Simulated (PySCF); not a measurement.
**C6H14 (2-methylpentane) at 5 levels**

Wanted: a comparison of 5 runs (BLYP/6-31G*, PBE/6-31G*, SVWN5/6-31G*, revPBE/6-31G*, CCSD(T)/6-31G*) of C6H14 (2-methylpentane). 

The results are computed with PySCF 2.14.0.

### Step 1. Starting point

The species is C6H14 (20 atoms), meant as a singlet with charge 0. As SMILES, `CCCC(C)C`. The shape is that of a GFN2-xTB optimisation. This is a higher conformer, about 9 kJ/mol above the lowest found by a separate search.

Some bond lengths: C1–C2 1.525 Å, C2–C3 1.536 Å, C3–C4 1.534 Å, C4–C5 1.528 Å, C4–C6 1.526 Å, C1–H7 1.086 Å, C1–H8 1.088 Å, C1–H9 1.088 Å, C2–H10 1.092 Å, C2–H11 1.092 Å, C3–H12 1.092 Å, C3–H13 1.092 Å, C4–H14 1.097 Å, C5–H15 1.088 Å, C5–H16 1.088 Å, C5–H17 1.088 Å. Some angles: C1–C2–C3 113.2°, C2–C3–C4 114.6°, C3–C4–C5 109.7°, C3–C4–C6 112.4°, C5–C4–C6 109.8°, C1–C2–H10 108.1°, C1–C2–H11 109.5°, C3–C2–H10 109.2°, C3–C2–H11 109.5°, C2–C1–H7 111.3°.

### Step 2. A single-point energy at BLYP/6-31G(d) (spherical functions) (run 1)

The input, run.py:

```python
from pyscf import gto, dft

molecule = gto.M(
    atom='''
C     -3.206185    -2.821588    -1.805425
C     -1.305309    -2.922443     0.358783
C      1.086422    -1.356408    -0.144092
C      1.141773     1.218231     1.184972
C      3.711554     2.470080     0.773465
C     -0.957127     2.970933     0.268511
H     -3.800617    -0.894294    -2.187509
H     -2.374630    -3.590858    -3.521580
H     -4.873452    -3.934051    -1.345391
H     -0.776054    -4.895695     0.654355
H     -2.203893    -2.269807     2.097993
H      2.733980    -2.422232     0.497452
H      1.300604    -1.066769    -2.176209
H      0.891044     0.902817     3.217580
H      4.023019     2.819056    -1.228964
H      5.229477     1.268327     1.464878
H      3.808157     4.267776     1.765571
H     -2.809097     2.205273     0.715110
H     -0.825716     3.242468    -1.765609
H     -0.793950     4.809202     1.176109
''',
    charge=0,
    max_memory=1860,
    basis='6-31g*',
    verbose=3,
    unit='bohr',
)

mf = dft.RKS(molecule, xc='blyp')
mf.conv_tol = 1e-10
mf.grids.level = 5
mf.kernel()
if not mf.converged:
    mf = mf.newton().run(mf.mo_coeff, mf.mo_occ)

energy = mf.e_tot
print('E(%s) = %.9f' % ('BLYP', energy))
```

On the command line:

```console
$ OMP_NUM_THREADS=1 python run.py
```

The log of the run:

```text
converged SCF energy = -236.891761377111
E(BLYP) = -236.891761377
```

Wall time 47 s (1 thread of Intel Xeon at 2.70GHz, shared host); peak memory 0.63 GiB.

### Step 3. The energy at PBE/6-31G(d) (spherical functions) (run 2)

The input, run.py:

```python
from pyscf import gto, dft

molecule = gto.Mole()
molecule.atom = '''
C       -1.696640      -1.493120      -0.955390
C       -0.690740      -1.546490       0.189860
C        0.574910      -0.717780      -0.076250
C        0.604200       0.644660       0.627060
C        1.964070       1.307110       0.409300
C       -0.506490       1.572150       0.142090
H       -2.011200      -0.473240      -1.157580
H       -1.256600      -1.900200      -1.863540
H       -2.578920      -2.081810      -0.711950
H       -0.410670      -2.590690       0.346270
H       -1.166250      -1.201130       1.110210
H        1.446760      -1.281790       0.263240
H        0.688250      -0.564510      -1.151600
H        0.471520       0.477750       1.702670
H        2.128890       1.491780      -0.650340
H        2.767320       0.671170       0.775180
H        2.015190       2.258410       0.934300
H       -1.486510       1.166980       0.378420
H       -0.436950       1.715840      -0.934320
H       -0.420140       2.544920       0.622370
'''
molecule.basis = '6-31g*'
molecule.max_memory = 1860
molecule.spin = 0
molecule.verbose = 3
molecule.build()

mf = dft.RKS(molecule, xc='pbe')
mf.conv_tol = 1e-10
mf.grids.level = 5
mf.kernel()
if not mf.converged:
    mf = mf.newton().run(mf.mo_coeff, mf.mo_occ)

etot = mf.e_tot
print(f'total energy: {etot:.8f} hartree')
```

On the command line:

```console
$ OMP_NUM_THREADS=1 python run.py
```

The log of the run:

```text
converged SCF energy = -236.711711784598
total energy: -236.71171178 hartree
```

Run time: 43 s. Hardware: 1 thread of Intel Xeon at 2.70GHz, shared host; peak memory 0.63 GiB.

### Step 4. A single-point energy at SVWN5/6-31G(d) (spherical functions) (run 3)

The input, calc.py:

```python
from pyscf import gto, dft

mol = gto.Mole()
mol.atom = '''
C     -3.206185    -2.821588    -1.805425
C     -1.305309    -2.922443     0.358783
C      1.086422    -1.356408    -0.144092
C      1.141773     1.218231     1.184972
C      3.711554     2.470080     0.773465
C     -0.957127     2.970933     0.268511
H     -3.800617    -0.894294    -2.187509
H     -2.374630    -3.590858    -3.521580
H     -4.873452    -3.934051    -1.345391
H     -0.776054    -4.895695     0.654355
H     -2.203893    -2.269807     2.097993
H      2.733980    -2.422232     0.497452
H      1.300604    -1.066769    -2.176209
H      0.891044     0.902817     3.217580
H      4.023019     2.819056    -1.228964
H      5.229477     1.268327     1.464878
H      3.808157     4.267776     1.765571
H     -2.809097     2.205273     0.715110
H     -0.825716     3.242468    -1.765609
H     -0.793950     4.809202     1.176109
'''
mol.unit = 'bohr'
mol.max_memory = 1860
mol.basis = '6-31g*'
mol.verbose = 3
mol.build()

calc0 = dft.RKS(mol, xc='svwn')
calc0.grids.level = 5
calc0.conv_tol = 1e-10
calc0.kernel()
if not calc0.converged:
    calc0 = calc0.newton().run(calc0.mo_coeff, calc0.mo_occ)

etot = calc0.e_tot
print('E = %.10f Eh' % etot)
```

On the command line:

```console
$ OMP_NUM_THREADS=1 python calc.py
```

The log of the run:

```text
converged SCF energy = -234.780354998727
E = -234.7803549987 Eh
```

It took 29 s on 1 thread of Intel Xeon at 2.70GHz, shared host; peak memory 0.44 GiB.

Run 4 isn't shown in full; the table further down has it.

### Step 5. The energy at CCSD(T)/6-31G(d) (spherical functions) (run 5)

The input, job.py:

```python
from pyscf import gto, cc

mol = gto.M(
    atom='''
C     -1.696640    -1.493120    -0.955390
C     -0.690740    -1.546490     0.189860
C      0.574910    -0.717780    -0.076250
C      0.604200     0.644660     0.627060
C      1.964070     1.307110     0.409300
C     -0.506490     1.572150     0.142090
H     -2.011200    -0.473240    -1.157580
H     -1.256600    -1.900200    -1.863540
H     -2.578920    -2.081810    -0.711950
H     -0.410670    -2.590690     0.346270
H     -1.166250    -1.201130     1.110210
H      1.446760    -1.281790     0.263240
H      0.688250    -0.564510    -1.151600
H      0.471520     0.477750     1.702670
H      2.128890     1.491780    -0.650340
H      2.767320     0.671170     0.775180
H      2.015190     2.258410     0.934300
H     -1.486510     1.166980     0.378420
H     -0.436950     1.715840    -0.934320
H     -0.420140     2.544920     0.622370
''',
    spin=0,
    max_memory=1860,
    basis='6-31g*',
    verbose=3,
)

hf = mol.RHF()
hf.conv_tol = 1e-10
hf.kernel()
if not hf.converged:
    hf = hf.newton().run(hf.mo_coeff, hf.mo_occ)

mycc = cc.CCSD(hf, frozen=6)
mycc.kernel()
e_t = mycc.ccsd_t()
e_final = mycc.e_tot + e_t
print(f'total energy: {e_final:.8f} hartree')
```

On the command line:

```console
$ OMP_NUM_THREADS=1 python job.py
```

The log of the run:

```text
converged SCF energy = -235.35960944298
E(CCSD) = -236.2257905438971  E_corr = -0.8661811009168213
CCSD(T) correction = -0.0242121013737118
total energy: -236.25000265 hartree
```

Run time: 2.2 min. Hardware: 1 thread of Intel Xeon at 2.70GHz, shared host; peak memory 1.1 GiB.

### Step 6. All runs side by side

```csv
run,level,integration grid,frozen core orbitals,energy (Eh),dipole moment (D) of the reference,HOMO energy (eV),LUMO energy (eV),wall time
1,BLYP/6-31G* (spherical functions),5,–,-236.891761,0.12,-6.84,1.79,47 s
2,PBE/6-31G* (spherical functions),5,–,-236.711712,0.12,-6.97,1.76,43 s
3,SVWN5/6-31G* (spherical functions),5,–,-234.780355,0.13,-7.01,1.50,29 s
4,revPBE/6-31G* (spherical functions),5,–,-236.982386,0.12,-6.94,1.91,45 s
5,CCSD(T)/6-31G* (spherical functions),–,6,-236.250003,0.13,-11.80,6.10,2.2 min
```

### Step 7. Results

| quantity | value |
| --- | --- |
| run 5: total energy | -236.25000 Eh |
| run 5: dipole moment (Hartree–Fock density) | 0.13 D |
| run 5: HOMO energy (Hartree–Fock orbitals) | -11.80 eV |
| run 5: LUMO energy (Hartree–Fock orbitals) | 6.10 eV |
| run 5: HOMO–LUMO gap (Hartree–Fock orbitals) | 17.90 eV |
| run 5: correlation energy (6 core orbitals frozen) | -890.4 mEh |
| run 5: (T) correction | -24.21 mEh |
| run 5: T1 diagnostic | 0.008 |

Over runs 1, 2, 3, 4 the dipole moment (its size) runs from 0.12 D (revPBE/6-31G*) to 0.13 D (SVWN5/6-31G*). Over runs 1, 2, 3, 4 the HOMO–LUMO gap runs from 8.50 eV (SVWN5/6-31G*) to 8.84 eV (revPBE/6-31G*). Totals of different functionals can't be ranked against each other. All runs together took 4.9 min, the longest 2.2 min.
